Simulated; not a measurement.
Input for the program: U-wB97X-V/cc-pVTZ on C2H6 (SMILES CC), a point of a bond scan (R = 1.092 Å).

Input:
```yaml
crystal:
  periodic: [false, false, false]
  atoms:
    - {symbol: C, position_ang: [-0.75865626, 0.08123672, -0.01306026]}
    - {symbol: C, position_ang: [0.75865626, -0.08123672, 0.01306026]}
    - {symbol: H, position_ang: [-1.21870224, -0.60097645, -0.73077537]}
    - {symbol: H, position_ang: [-1.04441455, 1.09685832, -0.29417772]}
    - {symbol: H, position_ang: [-1.19697452, -0.12537619, 0.96538764]}
    - {symbol: H, position_ang: [1.04441455, -1.09685832, 0.29417772]}
    - {symbol: H, position_ang: [1.21870224, 0.60097645, 0.73077537]}
    - {symbol: H, position_ang: [1.19697452, 0.12537619, -0.96538764]}
basis:
  gaussian:
    orbitals: cc-pVTZ
hamiltonian:
  xc: {name: wB97X-V}
magnetization: {spin_polarized: true, initial_magnetization: 0}
```

The log:

```
WARN dft: RAYON_NUM_THREADS=1 ignored (pool sized by the plan → 1); use --threads N
Functional definition: wB97X-V
integrals: 0.05 GiB planned
688 factors; their error is unknown
integrals: 0.08 GiB planned
204 factors; integrals over basis functions are off by at most 8.1e-6 eV
mean field: 0.71 GiB planned
mean field evaluation 1: about -2169.5566 eV, gradient 2.5e1 eV
mean field evaluation 2: about -2170.9210 eV, gradient 1.7e1 eV
mean field evaluation 4: about -2172.2594 eV, gradient 1.7e-1 eV
mean field evaluation 8: about -2172.2545 eV, gradient 2.3e-2 eV
mean field -2172.25450371 eV, -79.8288806042 hartree, gradient 1.8e-5 eV, S^2 0.000000; 0 other end points of the search recorded, 0 dependent functions left out
reference -2172.25450212 eV, -79.8288805461 hartree; 9, 9 occupied and 135, 135 virtual orbitals, 688 factors
Total energy: -2172.25450212 eV, -79.8288805461 hartree
```

The run converged.

Cost: very roughly 9 core-seconds.
